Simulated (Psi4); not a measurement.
# SiN2H5 (SMILES N[SiH]N) at UB3LYP/6-31G(d) (spherical functions)

Aim: the vertical ionisation energy of SiN2H5 at UB3LYP/6-31G* (spherical functions), from 2 runs. 

The results are computed with Psi4 1.11.

## 1. The system as given

SiN2H5: 8 atoms, total charge 0, spin state doublet. SMILES: `N[SiH]N`. The coordinates come from a PBE0-D4/def2-TZVP relaxation. This is one conformer, not always the lowest.

Bond lengths: N1–Si2 1.713 Å, Si2–N3 1.720 Å, N1–H4 1.008 Å, N1–H5 1.005 Å, Si2–H6 1.504 Å, N3–H7 1.008 Å, N3–H8 1.008 Å. Angles: N1–Si2–N3 106.1°, N1–Si2–H6 117.2°, N3–Si2–H6 103.6°, Si2–N1–H4 122.2°, Si2–N1–H5 121.8°, Si2–N3–H7 120.2°, Si2–N3–H8 119.6°, H4–N1–H5 112.8°, H7–N3–H8 111.5°.

## 2. Energy and gradient at UB3LYP/6-31G(d) (spherical functions)

File h5n2si.xyz:

```xyz
8
H5N2Si
N     -1.027000     0.622100    -0.768300
Si     0.527700     0.579900    -0.050700
N      0.789500    -1.052600     0.425100
H     -1.817900     0.144500    -0.364600
H     -1.296600     1.349400    -1.406800
H      0.716400     1.354100     1.225100
H      0.730800    -1.794000    -0.255200
H      1.468900    -1.260500     1.139500
```

File calc.py:

```python
import psi4

psi4.set_memory('2200 MB')
psi4.set_num_threads(1)
psi4.core.set_output_file('output.dat', False)

with open('h5n2si.xyz') as f:
    atoms = ''.join(f.readlines()[2:])
mol = psi4.geometry('0 2\n' + atoms + 'symmetry c1\nno_reorient\nno_com')

psi4.set_options({
    'reference': 'uks',
    'puream': True,
    'e_convergence': 1e-09,
    'd_convergence': 1e-08,
    'scf_type': 'pk',
    'dft_radial_points': 99,
    'dft_spherical_points': 590,
    'maxiter': 100,
})

energy_value, wavefunction = psi4.gradient("b3lyp/6-31G*", return_wfn=True)
print('gradient / Eh bohr^-1')
print(energy_value.np.round(6))
print(f'energy = {wavefunction.energy():.10f} Eh')
```

On the command line:

```console
python calc.py
```

output.dat:

```text
[...]
  Running in c1 symmetry.
[...]
  Nuclear repulsion =  111.028710907775093
[...]
  Multiplicity = 2
[...]
  Nalpha       = 17
  Nbeta        = 16
[...]
    Number of basis functions: 56
[...]
   @UKS iter   1:  -401.53645694788383   -3.64237e-02   1.81222e-02 DIIS/ADIIS
[...]
   @UKS iter  13:  -401.99150337891740   -8.52651e-13   4.79718e-09 DIIS
[...]
   @S^2 Observed:                7.517263853E-01
[...]
    Orbital Energies [Eh]
    ---------------------
    Alpha Occupied:
       1A    -66.115887     2A    -14.304123     3A    -14.294789
       4A     -5.271738     5A     -3.632183     6A     -3.629455
       7A     -3.628521     8A     -0.852462     9A     -0.829021
      10A     -0.521826    11A     -0.491972    12A     -0.483057
      13A     -0.402773    14A     -0.360694    15A     -0.291369
      16A     -0.250131    17A     -0.163578
    Alpha Virtual:
      18A      0.048535    19A      0.066213    20A      0.129705
      21A      0.141962    22A      0.147038    23A      0.153404
      24A      0.177229    25A      0.227096    26A      0.269146
[...]
  @UKS Final Energy:  -401.99150337891740
   => Energetics <=
    Nuclear Repulsion Energy =            111.0287109077750927
    One-Electron Energy =                -774.0667338685595951
    Two-Electron Energy =                 290.6786258956619236
    DFT Exchange-Correlation Energy =     -29.6321063137948322
    Empirical Dispersion Energy =           0.0000000000000000
    VV10 Nonlocal Energy =                  0.0000000000000000
    Total Energy =                       -401.9915033789174004
[...]
 Multipole Moments:
 ------------------------------------------------------------------------------------
     Multipole            Electronic (a.u.)      Nuclear  (a.u.)        Total (a.u.)
 ------------------------------------------------------------------------------------
 L = 1.  Multiply by 2.5417464519 to convert [e a0] to [Debye]
 Dipole X            :        -10.6364824           10.4443273           -0.1921551
 Dipole Y            :         -9.6533861            9.2570124           -0.3963737
 Dipole Z            :          5.1680290           -5.2424782           -0.0744492
 Magnitude           :                                                    0.4467419
[...]
  -Total Gradient:
     Atom            X                  Y                   Z
    ------   -----------------  -----------------  -----------------
       1        0.003944040012     0.001047817904     0.002789233896
       2       -0.007802814212    -0.009776167975     0.001590873359
       3        0.001660020439     0.004871482451    -0.003488604594
       4        0.004452140317     0.002276999727    -0.001937253773
       5        0.001571687561    -0.003423809781     0.003395153848
       6       -0.000412228832    -0.000044416937    -0.002008114488
       7       -0.000143549834     0.003436597782     0.003171159467
       8       -0.003260471783     0.001612740004    -0.003519173600
[...]
```

Standard output:

```text
gradient / Eh bohr^-1
[[ 3.944e-03  1.048e-03  2.789e-03]
 [-7.803e-03 -9.776e-03  1.591e-03]
 [ 1.660e-03  4.871e-03 -3.489e-03]
 [ 4.452e-03  2.277e-03 -1.937e-03]
 [ 1.572e-03 -3.424e-03  3.395e-03]
 [-4.120e-04 -4.400e-05 -2.008e-03]
 [-1.440e-04  3.437e-03  3.171e-03]
 [-3.260e-03  1.613e-03 -3.519e-03]]
energy = -401.9915033789 Eh
```

Wall time 24 s (1 thread of Intel Xeon Platinum 8488C (Sapphire Rapids), shared host); peak memory 0.9 GiB.

## 3. The singlet cation: the energy at B3LYP/6-31G(d) (spherical functions)

File run.py:

```python
import numpy as np
from ase.calculators.psi4 import Psi4
from ase import Atoms

atoms = Atoms(['N', 'Si', 'N', 'H', 'H', 'H', 'H', 'H'], positions=[
    [-1.027000, 0.622100, -0.768300],
    [0.527700, 0.579900, -0.050700],
    [0.789500, -1.052600, 0.425100],
    [-1.817900, 0.144500, -0.364600],
    [-1.296600, 1.349400, -1.406800],
    [0.716400, 1.354100, 1.225100],
    [0.730800, -1.794000, -0.255200],
    [1.468900, -1.260500, 1.139500],
])
calc = Psi4(atoms=atoms, method='b3lyp', basis='6-31G*', memory='2200MB', num_threads=1, charge=1, multiplicity=1, label='calc')
calc.psi4.set_options({'puream': True, 'e_convergence': 1e-09, 'd_convergence': 1e-08, 'scf_type': 'pk', 'dft_radial_points': 99, 'dft_spherical_points': 590})
atoms.calc = calc

print(f'energy: {atoms.get_potential_energy():.6f} eV')
```

On the command line:

```console
python run.py
```

calc.dat:

```text
[...]
  Running in c1 symmetry.
[...]
  Nuclear repulsion =  111.028710907775093
[...]
  Multiplicity = 1
[...]
  Nalpha       = 16
  Nbeta        = 16
[...]
    Number of basis functions: 56
[...]
   @RKS iter   1:  -401.31264211802301    1.87391e-01   1.72147e-02 ADIIS/DIIS
[...]
   @RKS iter  13:  -401.73358337886555   -1.02318e-12   2.45000e-09 DIIS
[...]
    Orbital Energies [Eh]
    ---------------------
    Doubly Occupied:
       1A    -66.414409     2A    -14.564967     3A    -14.533524
       4A     -5.566493     5A     -3.928678     6A     -3.923074
       7A     -3.921992     8A     -1.093869     9A     -1.060281
      10A     -0.767294    11A     -0.728190    12A     -0.707926
      13A     -0.643659    14A     -0.608562    15A     -0.527217
      16A     -0.478947
[...]
  @RKS Final Energy:  -401.73358337886555
   => Energetics <=
    Nuclear Repulsion Energy =            111.0287109077750927
    One-Electron Energy =                -765.5930058546354076
    Two-Electron Energy =                 282.1897324342983211
    DFT Exchange-Correlation Energy =     -29.3590208663036094
    Empirical Dispersion Energy =           0.0000000000000000
    VV10 Nonlocal Energy =                  0.0000000000000000
    Total Energy =                       -401.7335833788655464
[...]
 Multipole Moments:
 ------------------------------------------------------------------------------------
     Multipole            Electronic (a.u.)      Nuclear  (a.u.)        Total (a.u.)
 ------------------------------------------------------------------------------------
 L = 1.  Multiply by 2.5417464519 to convert [e a0] to [Debye]
 Dipole X            :          1.4774962           -1.0399584            0.4375378
 Dipole Y            :          1.0758461           -0.9494806            0.1263655
 Dipole Z            :         -0.8646878            0.7702429           -0.0944449
 Magnitude           :                                                    0.4651101
[...]
```

On the terminal:

```text
energy: -10931.727616 eV
```

It took 14 s on 1 thread of Intel Xeon Platinum 8488C (Sapphire Rapids), shared host; peak memory 0.91 GiB.

## 4. Outcome

At UB3LYP/6-31G* (spherical functions):

| quantity | value |
| --- | --- |
| doublet SiN2H5: total energy | -401.99150 Eh |
| doublet SiN2H5: dipole moment | 1.14 D |
| doublet SiN2H5: HOMO energy (highest over α and β) | -4.45 eV |
| doublet SiN2H5: LUMO energy (lowest over α and β) | -1.50 eV |
| doublet SiN2H5: ⟨S²⟩ | 0.752 |
| doublet SiN2H5: largest force on an atom | 0.648 eV/Å |
| singlet cation: total energy | -401.73358 Eh |
| singlet cation: HOMO energy | -13.03 eV |
| singlet cation: LUMO energy | -9.48 eV |
| singlet cation: HOMO–LUMO gap | 3.56 eV |
| vertical ionisation energy (to the singlet cation) | 7.018 eV |

What this shows: The vertical ionisation energy comes to 7.02 eV (162 kcal/mol). The largest force (doublet SiN2H5) is 0.65 eV/Å: the shape isn't a stationary point for this species at this level. Only the singlet of the ionised species was computed; a triplet could lie lower.
